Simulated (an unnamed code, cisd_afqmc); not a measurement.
Species: HO, charge 0, doublet. HO (SMILES [OH], doublet).
B3LYP-D3(BJ)/def2-TZVP minimum from the unnamed code:
```
O
H 1 0.9767
```
Charge 0, spin multiplicity 2.

Atomisation energy term by term, kcal/mol (programs: unnamed code, cisd_afqmc). Radicals and triplets start from unrestricted determinants; spin-orbit coupling is neglected. Correlated methods leave the cores frozen. Rows without X2C or -DK are non-relativistic. AFQMC is phaseless with a CISD trial state; ± is one standard error, without the phaseless bias. Outlying blocks are dropped, and bars are widened where a walk drifts. Over all cases where full CI ran beside it in this data, AFQMC minus full CI had a median of +0.1 mEh and passed +0.4 mEh in a tenth of the cases. CBS(X,Y): correlation extrapolated as X^-3, Hartree-Fock from the larger set (Q,5: extrapolated as (X+1)exp(-9√X)). A bracket is a step between two methods taken in the basis named. 'core' is core correlation in cc-pwCVTZ, 'X2C' scalar relativity in cc-pVTZ-DK, both at CCSD(T). Full CI freezes restricted core orbitals, also for open shells; the composite that ends in it estimates full CI at the basis-set limit. For partners of very few electrons the exact lower level stands in for a higher one.

```tsv
term	basis	kcal/mol
Hartree-Fock	CBS(cc-pVQZ,cc-pV5Z)	68.21
CCSD correlation	CBS(cc-pVQZ,cc-pV5Z)	37.14
(T)	CBS(cc-pVQZ,cc-pV5Z)	1.75
CCSDT(Q) - CCSD(T)	cc-pV5Z	0.07
FCI - CCSDT(Q)	cc-pVDZ	0.03
core correlation	cc-pwCVTZ	0.18
scalar relativity	X2C, cc-pVTZ-DK	-0.12
minus zero-point energy	B3LYP-D3(BJ)/def2-TZVP, harmonic	-5.26
sum: D0		102.0
```

The step beyond CCSD(T) by other levels: FCI in cc-pVDZ 0.20; CCSDTQ in cc-pVDZ 0.17; AFQMC/CISD in cc-pVDZ 0.09 ± 0.10; CCSDT(Q) in cc-pVDZ 0.17; CCSDTQ in cc-pVTZ 0.08; CCSDT(Q) in cc-pVTZ 0.08; CCSDT(Q) in cc-pVQZ 0.07 kcal/mol.
